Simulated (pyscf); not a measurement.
Single points on ωB97X-D3(BJ)/def2-SVP structures (PySCF, gas phase).

### Question
H₂N–NH–SiH₂–SiH₃ (SMILES NN[SiH2][SiH3]) + H₂ (SMILES [H][H]) -> H₂N–NH₂ (SMILES NN) + SiH₂ (SMILES [SiH2]) [singlet] + SiH₄ (SMILES [SiH4])
Surface: singlet. Broken: N–Si, H–H, Si–Si. Formed: H–N, H–Si. Give ΔE‡ and ΔE from ωB97M-D3(BJ)/def2-TZVP, relative to the separated reactants.

### Answer
ΔE‡ = 41.5 kcal/mol, ΔE = +57.8 kcal/mol. Zero-point energy shifts the barrier by +5.1 kcal/mol. It is a multi-bond step, with an imaginary mode of 346i cm⁻¹. On the product side the descent ends in an adduct with a N–Si contact (not fully relaxed), 39.9 kcal/mol under the separated species and 16.0 kcal/mol under the saddle at ωB97X-D3(BJ)/def2-TZVP. At ωB97M-D3(BJ) the saddle lies under the separated products, which points to a path from their complex (located at ωB97X-D3(BJ) alone), and parting the products costs more than the saddle. What is counted as broken (N–Si) persists as a longer contact in the product adduct; parting that adduct is a step of its own. At ωB97X-D3(BJ)/def2-TZVP the barrier from the zero used here is 44.0 kcal/mol. This saddle turned up in a search for another step; its sides and bond changes are read from the two ends of the descent. H₂N–NH–SiH₂–SiH₃ lies 71.9 kcal/mol over its isomer H₂N–SiH₂–NH–SiH₃ (electronic energy, ωB97M-D3(BJ)/def2-TZVP). This is the saddle that the search found; another between the same sides may lie lower.
